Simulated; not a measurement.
Molecule: C$_{4}$H$_{6}$S, charge 0, multiplicity 1. 
Structure (B3LYP-D3(BJ)/def2-TZVP minimum search):
SMILES: C1CSCC=1
```xyz
11

C     -1.3436     0.0597    -0.0770
C     -0.7208    -1.3022    -0.0537
C      0.6008    -1.3627     0.0220
C      1.3435    -0.0632     0.0769
S      0.0562     1.2477     0.0148
H     -1.9152     0.2296    -0.9922
H     -2.0168     0.2132     0.7694
H     -1.3523    -2.1815    -0.0983
H      1.1506    -2.2959     0.0451
H      1.9270     0.0329     0.9953
H      2.0287     0.0492    -0.7663
```


Property: enthalpy of formation at 298 K (from the atomisation energy, B3LYP-D3(BJ)/def2-TZVP harmonic zero-point and thermal terms from the program, and the atoms' enthalpies of formation in the G2/97 table; no spin-orbit terms, and no core term in the frozen-core levels), in kcal/mol. Cores are frozen in the correlated levels unless marked. UHF or UKS for open shells. Spin-orbit coupling is left out. Non-relativistic. The coupled-cluster limit lacks core correlation, which all-electron functionals hold. CBS marks a two-point X^-3 extrapolation of the correlation energy; Hartree-Fock from the larger set. The bracket is a focal-point correction in the basis named.

```tsv
level	program	enthalpy of formation at 298 K (kcal/mol)
PBE/def2-TZVPD	unnamed code	-5.2
revPBE-D4/def2-TZVPD	unnamed code + dftd4	14.3
```

### Question
Estimate the value at RI-MP2/CBS(aug-cc-pV(T+d)Z,aug-cc-pV(Q+d)Z)+[CCSD(T)-MP2]/aug-cc-pV(T+d)Z as computed with an electronic-structure code.

### Answer
21.1 kcal/mol
